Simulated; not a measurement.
**Relaxing Hf5Sc**

Computed with DFT PBE, scalar-relativistic, plane waves, PAW. Cutoff 420 eV, Γ-centred k mesh, Gaussian smearing, no spin polarisation in the final step.

Hf5Sc was placed on the CaCu5 structure type (P6/mmm, No. 191), with Sc in place of Ca, Hf in place of Cu, at a guessed volume.

```yaml
crystal:
  lattice:
    - [5.85259, 0.00000, 0.00000]
    - [-2.92630, 5.06850, 0.00000]
    - [0.00000, 0.00000, 4.70051]
  atoms:
    - { symbol: Hf, position: [0.33333, 0.66667, 0.00000] }
    - { symbol: Hf, position: [0.66667, 0.33333, 0.00000] }
    - { symbol: Hf, position: [0.50000, 0.00000, 0.50000] }
    - { symbol: Hf, position: [0.50000, 0.50000, 0.50000] }
    - { symbol: Hf, position: [0.00000, 0.50000, 0.50000] }
    - { symbol: Sc, position: [0.00000, 0.00000, 0.00000] }
```

Cell and atoms relax at zero pressure; the relaxation can't lower the symmetry of the start. After a coarse first stage the cell is made exact in the group found at 0.06 Å.

The zero of energy is the elements' standard structures at the same level; no fitted shifts are applied.

Question: What does it relax into?

Answer: It keeps P6/mmm (No. 191). The result has the CaCu5 structure. Conventional cell: a = 5.941 Å, c = 4.887 Å. Hf on Wyckoff site c (2 atoms of the primitive cell) has 6 Hf at 2.99 Å, 3 Sc at 3.43 Å and 3 Hf at 3.43 Å; around Hf on Wyckoff site g (3 atoms of the primitive cell) lie 8 Hf at 2.97–2.99 Å; Sc is coordinated by 6 Hf at 3.43 Å and 12 Hf at 3.85 Å.

```cif
data_structure
_symmetry_space_group_name_H-M 'P6/mmm'
_symmetry_Int_Tables_number 191
_cell_length_a 5.9412
_cell_length_b 5.9412
_cell_length_c 4.8873
_cell_angle_alpha 90.000
_cell_angle_beta 90.000
_cell_angle_gamma 120.000
_cell_volume 149.40
loop_
_atom_site_label
_atom_site_type_symbol
_atom_site_symmetry_multiplicity
_atom_site_Wyckoff_symbol
_atom_site_fract_x
_atom_site_fract_y
_atom_site_fract_z
_atom_site_occupancy
Hf1 Hf 2 c 0.33333 0.66667 0.00000 1
Hf2 Hf 3 g 0.50000 0.00000 0.50000 1
Sc1 Sc 1 a 0.00000 0.00000 0.00000 1
```

Question: What are its volume, energy, density and gap?

Answer: The volume per atom is 24.90 Å³. The density is 10.42 g/cm³ and the energy over the elements is 0.44 eV/atom. The gap on the 6×6×8 mesh is 0 eV (a metal).

The final run used a 6×6×8 mesh on its 6-atom cell and 0.10 eV smearing. The k mesh leaves about 4 meV/atom of noise in metals. Spin–orbit coupling is left out. Symmetry constrained the relaxation, so the result can be a saddle point.

Cost: 3 runs of about 1.3 core-minutes in all, on Intel Xeon 6975P-C (Granite Rapids) (shared hosts).